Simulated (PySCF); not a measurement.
One ligand changed at a time: Pt(CO)3L. Isolated molecules, 0 K electronic values unless said otherwise. One relaxed conformer stands for each flexible species; it need not be the lowest. Multiplicities are imposed; where one is given, others were not computed. Strings in code marks are SMILES.

Level of theory: TPSSh-D3(BJ)/def2-TZVP // TPSS-D3(BJ)/def2-SVP (PySCF). 

```
species                        HOMO–LUMO gap (eV)   LUMO (eV)
-----------------------------  ------------------  ----------
L = H2S                                      3.88       -2.63
free ligand H2O (`O`)                        8.29           –
free ligand NCH (`C#N`)                      9.15  (withheld)
free ligand C2H2 (`C#C`)                     7.94           –
free ligand O(CH3)2 (`O(C)C`)                7.70           –
free ligand S(CH3)2                    (withheld)           –
```

Problem. Fill in the missing entries.

Solution. 
- free ligand NCH (`C#N`), LUMO (eV): -0.35
- free ligand S(CH3)2, HOMO–LUMO gap (eV): 6.13
